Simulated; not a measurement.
Born–Oppenheimer molecular dynamics of C₃H₇FS₂ (13 atoms, charge 0, multiplicity 1). It starts from a relaxed structure.

These are results of RKS PBE/STO-3G, not measurements.

```
ensemble        : NVT, Nosé–Hoover chain
time step       : 0.5 fs
steps asked     : 250
set temperature : 500 K
thermostat      : time constant 20 fs, chain length 5
seed            : 348582
```

Frames 0.5 fs apart, positions in Å.

Velocities at 90.0 fs (Å/ps):

```
C 3.58 -2.27 0.20
S -1.22 1.16 0.69
C -0.21 2.71 3.07
F -5.14 -4.50 -5.57
C 1.90 -1.67 -0.41
S 0.63 1.29 -0.60
H 10.61 5.83 -8.05
H -8.84 -4.18 -6.33
H 6.68 13.60 4.14
H 13.89 2.26 23.85
H -21.94 -5.00 -19.87
H -10.69 8.14 90.25
H 63.22 0.82 -16.17
```

```xyz
13
Properties=species:S:1:pos:R:3 time_fs=90.0 energy_less_start_eV=0.725 T=624
C 0.141 -2.449 0.064
S 0.309 -1.075 -1.114
C -0.171 0.353 0.101
F -1.599 0.417 0.163
C 0.537 1.710 -0.237
S -0.211 3.277 0.351
H -0.874 -2.767 0.320
H 0.652 -3.262 -0.476
H 0.747 -2.311 0.998
H 0.123 -0.148 1.058
H 1.549 1.702 -0.115
H 0.418 1.776 -1.355
H 0.165 3.014 1.675
13
Properties=species:S:1:pos:R:3 time_fs=90.5 energy_less_start_eV=0.778 T=589
C 0.143 -2.450 0.064
S 0.308 -1.075 -1.114
C -0.171 0.354 0.103
F -1.601 0.414 0.160
C 0.537 1.709 -0.238
S -0.211 3.278 0.350
H -0.869 -2.764 0.316
H 0.648 -3.265 -0.479
H 0.750 -2.304 1.000
H 0.131 -0.146 1.070
H 1.543 1.699 -0.123
H 0.413 1.780 -1.309
H 0.196 3.015 1.666
13
Properties=species:S:1:pos:R:3 time_fs=91.0 energy_less_start_eV=0.849 T=541
C 0.146 -2.451 0.064
S 0.308 -1.074 -1.114
C -0.171 0.355 0.104
F -1.604 0.412 0.157
C 0.537 1.708 -0.239
S -0.211 3.278 0.350
H -0.866 -2.761 0.313
H 0.643 -3.269 -0.482
H 0.751 -2.296 1.001
H 0.140 -0.142 1.083
H 1.548 1.695 -0.129
H 0.407 1.785 -1.266
H 0.226 3.017 1.655
13
Properties=species:S:1:pos:R:3 time_fs=91.5 energy_less_start_eV=0.922 T=492
C 0.148 -2.452 0.064
S 0.307 -1.073 -1.113
C -0.172 0.355 0.106
F -1.606 0.410 0.154
C 0.536 1.708 -0.239
S -0.210 3.279 0.350
H -0.865 -2.758 0.310
H 0.637 -3.274 -0.484
H 0.751 -2.289 1.001
H 0.149 -0.136 1.097
H 1.564 1.690 -0.131
H 0.401 1.790 -1.232
H 0.256 3.020 1.643
13
Properties=species:S:1:pos:R:3 time_fs=92.0 energy_less_start_eV=0.964 T=466
C 0.151 -2.453 0.064
S 0.306 -1.072 -1.113
C -0.173 0.354 0.108
F -1.608 0.408 0.151
C 0.534 1.707 -0.239
S -0.210 3.279 0.350
H -0.866 -2.756 0.307
H 0.632 -3.281 -0.486
H 0.750 -2.282 1.000
H 0.158 -0.127 1.109
H 1.588 1.684 -0.132
H 0.393 1.797 -1.210
H 0.284 3.024 1.630
13
Properties=species:S:1:pos:R:3 time_fs=92.5 energy_less_start_eV=0.933 T=490
C 0.154 -2.454 0.064
S 0.306 -1.071 -1.112
C -0.174 0.353 0.111
F -1.610 0.406 0.148
C 0.531 1.706 -0.238
S -0.209 3.280 0.350
H -0.869 -2.753 0.306
H 0.626 -3.288 -0.488
H 0.748 -2.275 0.997
H 0.167 -0.115 1.120
H 1.617 1.677 -0.130
H 0.383 1.804 -1.204
H 0.312 3.030 1.616
13
Properties=species:S:1:pos:R:3 time_fs=93.0 energy_less_start_eV=0.826 T=563
C 0.158 -2.455 0.064
S 0.305 -1.070 -1.112
C -0.175 0.352 0.113
F -1.612 0.405 0.145
C 0.529 1.706 -0.237
S -0.209 3.280 0.351
H -0.873 -2.750 0.305
H 0.620 -3.296 -0.489
H 0.745 -2.268 0.995
H 0.176 -0.101 1.129
H 1.647 1.669 -0.126
H 0.371 1.813 -1.215
H 0.338 3.036 1.601
13
Properties=species:S:1:pos:R:3 time_fs=93.5 energy_less_start_eV=0.703 T=649
C 0.162 -2.456 0.064
S 0.304 -1.069 -1.111
C -0.176 0.350 0.116
F -1.614 0.403 0.142
C 0.527 1.705 -0.235
S -0.208 3.280 0.351
H -0.878 -2.748 0.304
H 0.615 -3.305 -0.489
H 0.741 -2.262 0.991
H 0.184 -0.085 1.136
H 1.676 1.660 -0.121
H 0.358 1.823 -1.240
H 0.363 3.045 1.585
13
Properties=species:S:1:pos:R:3 time_fs=94.0 energy_less_start_eV=0.630 T=701
C 0.165 -2.457 0.064
S 0.304 -1.067 -1.111
C -0.178 0.347 0.119
F -1.615 0.401 0.140
C 0.525 1.705 -0.232
S -0.208 3.281 0.351
H -0.883 -2.744 0.304
H 0.609 -3.314 -0.488
H 0.736 -2.257 0.988
H 0.191 -0.066 1.142
H 1.701 1.652 -0.116
H 0.344 1.833 -1.275
H 0.388 3.054 1.570
13
Properties=species:S:1:pos:R:3 time_fs=94.5 energy_less_start_eV=0.637 T=699
C 0.169 -2.458 0.063
S 0.303 -1.066 -1.110
C -0.179 0.344 0.122
F -1.617 0.400 0.137
C 0.523 1.704 -0.229
S -0.207 3.281 0.352
H -0.888 -2.740 0.304
H 0.604 -3.323 -0.486
H 0.732 -2.251 0.985
H 0.198 -0.046 1.145
H 1.720 1.643 -0.110
H 0.330 1.843 -1.316
H 0.411 3.066 1.555
13
Properties=species:S:1:pos:R:3 time_fs=95.0 energy_less_start_eV=0.710 T=650
C 0.173 -2.459 0.063
S 0.302 -1.064 -1.110
C -0.181 0.340 0.126
F -1.618 0.398 0.134
C 0.522 1.704 -0.227
S -0.206 3.281 0.353
H -0.892 -2.736 0.305
H 0.598 -3.332 -0.483
H 0.728 -2.247 0.983
H 0.203 -0.024 1.147
H 1.733 1.634 -0.104
H 0.318 1.852 -1.357
H 0.434 3.078 1.542
13
Properties=species:S:1:pos:R:3 time_fs=95.5 energy_less_start_eV=0.813 T=581
C 0.176 -2.460 0.062
S 0.302 -1.063 -1.109
C -0.183 0.336 0.129
F -1.619 0.397 0.131
C 0.521 1.704 -0.226
S -0.205 3.281 0.353
H -0.895 -2.731 0.305
H 0.593 -3.340 -0.479
H 0.724 -2.243 0.981
H 0.207 -0.002 1.148
H 1.738 1.625 -0.099
H 0.307 1.859 -1.395
H 0.456 3.092 1.529
```

Of the whole run (125 fs, mean temperature of the second half 533 K): The conserved energy stayed within 1.1 meV per atom of its start (net change 0.25 meV per atom), so the integration is sound. A run of 0.12 ps of so small a system gives no equilibrium averages. Limits of this set-up: minimal basis.

The run took 8 min on 1 CPU thread of a shared host.
